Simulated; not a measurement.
## Worked example: vertical ionisation energy of C5H8 (1,1-dimethylallene)

The species is C5H8 (13 atoms), meant as a singlet with charge 0. SMILES: `C=C=C(C)C`. Geometry: relaxed at PBE0-D4/def2-TZVP.

Both states at this one shape; open shells run unrestricted unless said. 1 Eh = 27.2114 eV.

```
             level  program  singlet C5H8 (Eh)  doublet [C5H8]+ (Eh)  HOMO of the first (eV)
          HF/3-21G  unnamed        -192.862629           -192.572997                   -9.29
CAM-B3LYP/def2-SVP  unnamed        -195.023130           -194.694258                   -8.10
```

**Question.** Work out the vertical ionisation energy at each level.

**Answer.** 
1. HF/3-21G: -192.572997 − (-192.862629) = 0.289632 Eh = 7.88 eV; −ε(HOMO) = 9.29 eV.
2. CAM-B3LYP/def2-SVP: -194.694258 − (-195.023130) = 0.328872 Eh = 8.95 eV; −ε(HOMO) = 8.10 eV.

No measured value is set beside it here; the levels span 7.88 to 8.95 eV. In Hartree–Fock, −ε(HOMO) (Koopmans) exceeds the difference of totals by the orbital relaxation of the ion. Hartree–Fock favours the state with fewer electron pairs, since it lacks pair correlation. The second state is spin-contaminated at HF/3-21G (⟨S²⟩ = 0.86).

Timing: 4 timed runs behind this (inputs of 13 atoms) took 0.4 to 11 s of wall time each, on one thread of AMD EPYC 9R45 (Zen 5). Launch command of the longest: `dft run input.yaml --threads 1 --pin off --max-ram 3480MiB --events-out events.jsonl --progress --plain --runs-dir runs`. The hosts were shared with other jobs. The program was a development build.
